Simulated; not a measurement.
Input file:

```yaml
crystal:
  periodic: [false, false, false]
  atoms:
    - {symbol: Al, position_ang: [0.000000, 0.032676, 0.636525]}
    - {symbol: N, position_ang: [0.000000, -0.106661, -1.095305]}
    - {symbol: H, position_ang: [0.000000, 0.607486, -1.818390]}
basis:
  gaussian: {orbitals: 6-31G}
total_charge: 1
magnetization: {spin_polarized: false, initial_magnetization: 2}
correlation: {method: sc_nevpt2, electrons: outside_noble_gas}
output: {forces: true}
```

```sh
$ dft run in.yaml --threads 1 --pin off --events-out ev --progress --plain --max-ram 2393MiB
```

One thing in this input was set wrong on purpose, beside settings that are merely unusual. What is the gravest fault, and what does the program do?

Method needs an active space. How the run ends: refused.
```
Error: this correlation method needs an active space: name one as the reference
```

The CCSD(T)/6-31G run behind this (3 atoms in its input) lasted 0.03 s of wall time on one thread of Arm Neoverse N1. The host was shared, and the program was a development build.
